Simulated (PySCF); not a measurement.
Order these species by their calculated properties.

Each SMILES stands for a single optimised conformer of the isolated species, non-relativistic unless stated; the electronic structure was computed with PySCF and density fitting.

The conformers computed, where there is a choice (atom-mapped SMILES and torsion angles):
- `[F:1][CH2:2][C@@H:3]1[CH2:4][O:5][C@H:6]1[CH:7]([F:8])[F:9]`: F1–C2–C3–C4 47°, O5–C6–C7–F8 -170°
- `[CH3:1][CH:2]([CH3:3])[c:4]1[cH:5][cH:6][p:7][cH:8][cH:9]1`: C1–C2–C4–C5 -62°
- `[N:1]#[C:2][C+:3]([CH:4][F:5])[O:6][CH:7]=[O:8]`: C2–C3–C4–F5 11°, C2–C3–O6–C7 -177°, C3–O6–C7–O8 8°
- `[CH3:1][Si:2]([CH3:3])([CH3:4])[CH2:5][P:6]=[C:7]=[CH:8][F:9]`: C1–Si2–C5–P6 90°, Si2–C5–P6–C7 90°
- `[CH3:1]/[CH:2]=[CH:3]\[P@@:4](=[O:5])([O-:6])[CH2:7][CH:8]([CH3:9])[CH3:10]`: C2–C3–P4–O5 -171°, C3–P4–C7–C8 160°, P4–C7–C8–C9 -168°
- `[CH2:1]=[CH:2][P:3]1[CH:4]=[CH:5][CH:6]([CH3:7])[CH:8]=[CH:9]1`: C1–C2–P3–C4 -179°
- `[CH3:1][CH2:2][S:3][SiH2:4][SiH:5]([SiH3:6])[SiH3:7]`: C1–C2–S3–Si4 72°, C2–S3–Si4–Si5 160°, S3–Si4–Si5–Si6 76°
- `[CH3:1][N:2]([CH3:3])[SiH2:4][CH2:5][SiH2:6][CH2:7][C:8]#[N:9]`: C1–N2–Si4–C5 -38°, N2–Si4–C5–Si6 90°, Si4–C5–Si6–C7 69°, C5–Si6–C7–C8 59°
- `[CH:1]#[C:2]/[CH:3]=[CH:4]/[C:5](=[S:6])[CH2:7][CH2:8][SiH3:9]`: C3–C4–C5–S6 -5°, C4–C5–C7–C8 -68°, C5–C7–C8–Si9 -57°

The conformers of `CN[Si@H]1N[SiH2]C[SiH2]O1` and `C=C(Cl)COCCO` aren't listed.

Question: Rank by smallest rotational constant, highest first (GFN2-xTB).
A. `C/C=C\[P@@](=O)([O-])CC(C)C`
B. `FC[C@@H]1CO[C@H]1C(F)F`
C. `C[Si](C)(C)CP=C=CF`
D. `N#C[C+]([CH]F)OC=O` [radical]
E. `CC(C)C1=CC=PC=C1`
F. `Cl[C]Cl` [singlet]

Answer: F (3.495 GHz), D (1.097 GHz), B (0.938 GHz), E (0.763 GHz), A (0.663 GHz), C (0.545 GHz).

Question: Rank by HOMO energy, highest first (PBE0/pcSseg-1 at GFN2-xTB geometries).
A. `CN[Si@H]1N[SiH2]C[SiH2]O1`
B. `Cl[C]Cl` [singlet]
C. `C[Si](C)(C)CP=C=CF`
D. `CN(C)[SiH2]C[SiH2]CC#N`
E. `CCS[SiH2][SiH]([SiH3])[SiH3]`
F. `C=CP1C=CC(C)C=C1`
G. `OCCOCC(Cl)=C`
H. `CC(C)c1ccpcc1`

Answer: F (-6.29 eV), D (-6.49 eV), A (-6.59 eV), E (-6.73 eV), H (-6.88 eV), C (-7.07 eV), B (-7.17 eV), G (-7.52 eV).

Q: Give the two extremes of that set in hartree.

A: `C=C(Cl)COCCO`: -0.276 Eh; `C=CP1C=CC(C)C=C1`: -0.231 Eh.

Question: Rank by dipole moment, lowest first (PBE0/pcSseg-1 at GFN2-xTB geometries).
A. `CN(C)[SiH2]C[SiH2]CC#N`
B. `CC(C)c1ccpcc1`
C. `C1=CC(C)C=CP1C=C`
D. `Cl[C]Cl` [singlet]
E. `C(=C\C(CC[SiH3])=S)/C#C`

Answer: C (1.11 D), D (1.44 D), B (2.29 D), E (3.01 D), A (4.65 D).

Q: Give the two extremes of that set in atomic units.

A: `C=CP1C=CC(C)C=C1`: 0.44 au; `CN(C)[SiH2]C[SiH2]CC#N`: 1.83 au.

Question: Rank by HOMO–LUMO gap, lowest first (PBE0/pcSseg-1 at GFN2-xTB geometries).
A. `CCS[SiH2][SiH]([SiH3])[SiH3]`
B. `Cl[C]Cl` [singlet]
C. `CC1C=CP(C=C)C=C1`
D. `CN(C)[SiH2]C[SiH2]CC#N`
E. `c1(ccpcc1)C(C)C`

Answer: B (3.99 eV), E (5.55 eV), A (5.85 eV), C (5.97 eV), D (6.87 eV).

Q: By how much do the two ends of that ranking differ?

A: By 2.88 eV, between `CN(C)[SiH2]C[SiH2]CC#N` and `Cl[C]Cl` [singlet state].

Run times: 12 timed runs behind this (inputs of 3 to 24 atoms) took 2.7 s to 1.7 min of wall time each (median 53 s), on one thread of various AMD EPYC, Arm Neoverse and Intel Xeon processors (where recorded). Some hosts were shared, so the times are rough.
